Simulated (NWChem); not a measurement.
# C3H4F (SMILES C=[C]CF): levels of theory compared

Aim: a comparison of 3 runs (UHF/6-31G*, UHF/def2-SVP, UPBE0/def2-SVP) of C3H4F. 

The results are computed with NWChem 7.3.0.

## Step 1: The structure to begin with

C3H4F has 8 atoms, charge 0, and is taken as a doublet. SMILES: `C=[C]CF`. Geometry: relaxed at GFN2-xTB.

Bond lengths: C1–C2 1.290 Å, C2–C3 1.449 Å, C3–F4 1.402 Å, C1–H5 1.080 Å, C1–H6 1.092 Å, C3–H7 1.096 Å, C3–H8 1.097 Å. Angles: C1–C2–C3 144.1°, C2–C3–F4 112.5°, C2–C1–H5 122.3°, C2–C1–H6 123.5°, C2–C3–H7 111.3°, C2–C3–H8 111.3°, F4–C3–H7 105.8°, F4–C3–H8 105.8°, H5–C1–H6 114.2°, H7–C3–H8 109.9°.

## Step 2: Energy and gradient at UHF/6-31G(d) (spherical functions) (run 1)

c3h4f.xyz reads:

```xyz
8

C     -0.866440     1.161390     0.224150
C     -0.027620     0.398090    -0.390100
C      0.709960    -0.845950    -0.302770
F      0.461970    -1.535070     0.892340
H     -1.212620     2.094330    -0.195830
H     -1.283190     0.930600     1.206420
H      1.791830    -0.669550    -0.325990
H      0.426100    -1.533830    -1.108210
```

c3h4f.nw reads:

```
start c3h4f
memory stack 880 mb heap 220 mb global 1100 mb

geometry noautosym nocenter noautoz
 load c3h4f.xyz
end

basis spherical bse
 * library 6-31G*
end

scf
 doublet
 uhf
 thresh 1e-08
 maxiter 80
 print low
end

task scf gradient
```

Started as:

```
nwchem c3h4f.nw > c3h4f.out
```

Log:

```text
[...]
  functions       =    64
[...]
  wavefunction    = UHF
[...]
         Total SCF energy =   -215.271753462751
      One electron energy =   -507.296270245595
      Two electron energy =    184.908659341176
 Nuclear repulsion energy =    107.115857441669
                       Sz =      0.5000
                 Sz(Sz+1) =      0.7500
                      S^2 =      0.9191
[...]
                         UHF ENERGY GRADIENTS
    atom               coordinates                        gradient
                 x          y          z           x          y          z
   1 C      -1.637334   2.194709   0.423582    0.028903  -0.021681  -0.027210
   2 C      -0.052194   0.752281  -0.737182   -0.014535   0.004068   0.020915
   3 C       1.341630  -1.598614  -0.572152   -0.013249   0.032174  -0.012231
   4 F       0.872997  -2.900862   1.686278    0.000231  -0.011726   0.012629
   5 H      -2.291520   3.957710  -0.370065   -0.002226   0.002116   0.001863
   6 H      -2.424877   1.758579   2.279803   -0.004751   0.001959   0.006433
   7 H       3.386068  -1.265266  -0.616032    0.010469   0.001388   0.003228
   8 H       0.805212  -2.898518  -2.094213   -0.004841  -0.008298  -0.005626
 Task  times  cpu:       18.2s     wall:       18.2s
 Total times  cpu:       18.2s     wall:       18.2s
```

Wall time 19 s (1 thread of Intel Xeon Platinum 8259CL at 2.50GHz (Skylake/Cascade Lake), shared host); peak memory 0.1 GiB.

## Step 3: Energy and gradient at UHF/def2-SVP (run 2)

mymol.xyz reads:

```xyz
8
C3H4F
C     -0.866440     1.161390     0.224150
C     -0.027620     0.398090    -0.390100
C      0.709960    -0.845950    -0.302770
F      0.461970    -1.535070     0.892340
H     -1.212620     2.094330    -0.195830
H     -1.283190     0.930600     1.206420
H      1.791830    -0.669550    -0.325990
H      0.426100    -1.533830    -1.108210
```

mymol.nw reads:

```
start mymol
title "C3H4F"
memory stack 880 mb heap 220 mb global 1100 mb

geometry units angstroms noautosym nocenter noautoz
  load format xyz mymol.xyz
end

basis spherical bse
  C library def2-SVP
  F library def2-SVP
  H library def2-SVP
end

scf
  nopen 1
  uhf
  thresh 1e-08
  maxiter 80
  print low
end

task scf gradient
```

Started as:

```
nwchem mymol.nw > mymol.out
```

Log:

```text
[...]
  functions       =    76
[...]
  wavefunction    = UHF
[...]
         Total SCF energy =   -215.110781302396
      One electron energy =   -506.886944931944
      Two electron energy =    184.660306187879
 Nuclear repulsion energy =    107.115857441669
                       Sz =      0.5000
                 Sz(Sz+1) =      0.7500
                      S^2 =      0.9107
[...]
                         UHF ENERGY GRADIENTS
    atom               coordinates                        gradient
                 x          y          z           x          y          z
   1 C      -1.637334   2.194709   0.423582    0.027410  -0.020481  -0.025890
   2 C      -0.052194   0.752281  -0.737182   -0.016429   0.006187   0.021882
   3 C       1.341630  -1.598614  -0.572152   -0.009421   0.033653  -0.020560
   4 F       0.872997  -2.900862   1.686278   -0.000572  -0.014430   0.017023
   5 H      -2.291520   3.957710  -0.370065   -0.000371  -0.003095   0.004348
   6 H      -2.424877   1.758579   2.279803   -0.002831   0.003441   0.001449
   7 H       3.386068  -1.265266  -0.616032    0.005470   0.000125   0.003418
   8 H       0.805212  -2.898518  -2.094213   -0.003255  -0.005399  -0.001670
 Task  times  cpu:       19.8s     wall:       19.8s
 Total times  cpu:       19.9s     wall:       19.9s
```

Run time: 21 s. Hardware: 1 thread of Intel Xeon Platinum 8259CL at 2.50GHz (Skylake/Cascade Lake), shared host; peak memory 0.1 GiB.

## Step 4: Energy and forces at UPBE0/def2-SVP (run 3)

c3h4f.nw reads:

```
start c3h4f
title "C3H4F PBE0"
memory 2200 mb
charge 0

geometry noautosym nocenter noautoz
 C    -0.866440    1.161390    0.224150
 C    -0.027620    0.398090   -0.390100
 C     0.709960   -0.845950   -0.302770
 F     0.461970   -1.535070    0.892340
 H    -1.212620    2.094330   -0.195830
 H    -1.283190    0.930600    1.206420
 H     1.791830   -0.669550   -0.325990
 H     0.426100   -1.533830   -1.108210
end

basis spherical bse
 * library def2-SVP
end

dft
 xc pbe0
 mult 2
 grid xfine
 convergence energy 1e-08
 iterations 100
 mulliken
 print low
end

task dft gradient
```

Started as:

```
nwchem c3h4f.nw > c3h4f.out
```

Log:

```text
[...]
 d= 0,ls=0.0,diis     1   -215.9795085656 -3.23D+02  8.18D-03  1.37D-01     5.2
[...]
 d= 0,ls=0.0,diis    13   -216.0500144858 -4.32D-09  6.11D-07  9.46D-10    66.5
[...]
         Total DFT energy =     -216.050014485775
      One electron energy =     -507.243044173200
           Coulomb energy =      212.004644235132
    Exchange-Corr. energy =      -27.927471989376
 Nuclear repulsion energy =      107.115857441669
[...]
      <S2> =      0.7626 (Exact =     0.7500)
                         DFT ENERGY GRADIENTS
    atom               coordinates                        gradient
                 x          y          z           x          y          z
   1 C      -1.637334   2.194709   0.423582    0.013124  -0.010538  -0.011841
   2 C      -0.052194   0.752281  -0.737182   -0.013288   0.010349   0.011884
   3 C       1.341630  -1.598614  -0.572152    0.000574   0.014370  -0.016737
   4 F       0.872997  -2.900862   1.686278    0.001381  -0.006679   0.005033
   5 H      -2.291520   3.957710  -0.370065    0.003102  -0.010556   0.006441
   6 H      -2.424877   1.758579   2.279803    0.000602   0.004894  -0.006199
   7 H       3.386068  -1.265266  -0.616032   -0.004401  -0.001956   0.004806
   8 H       0.805212  -2.898518  -2.094213   -0.001093   0.000117   0.006614
 Task  times  cpu:       74.3s     wall:       74.3s
 Total times  cpu:       74.3s     wall:       74.3s
```

Wall time 75 s (1 thread of Intel Xeon Platinum 8259CL at 2.50GHz (Skylake/Cascade Lake), shared host); peak memory 0.14 GiB.

## Step 5: The series

| run | level | iteration cap | module | energy (Eh) | ⟨S²⟩ | largest force (eV/Å) | wall time |
| --- | --- | --- | --- | --- | --- | --- | --- |
| 1 | UHF/6-31G* (spherical functions) | 80 | scf | -215.271753 | 0.919 | 2.326 | 19 s |
| 2 | UHF/def2-SVP | 80 | scf | -215.110781 | 0.911 | 2.206 | 21 s |
| 3 | UPBE0/def2-SVP | 100 | dft | -216.050014 | 0.763 | 1.135 | 75 s |

## Step 6: Outcome

```
                       quantity          value
            run 3: total energy  -216.05001 Eh
                    run 3: ⟨S²⟩          0.763
run 3: largest force on an atom     1.135 eV/Å
```

Spin contamination of the reference: run 1 ⟨S²⟩ = 0.92, run 2 ⟨S²⟩ = 0.91. All runs together took 1.9 min, the longest 75 s.
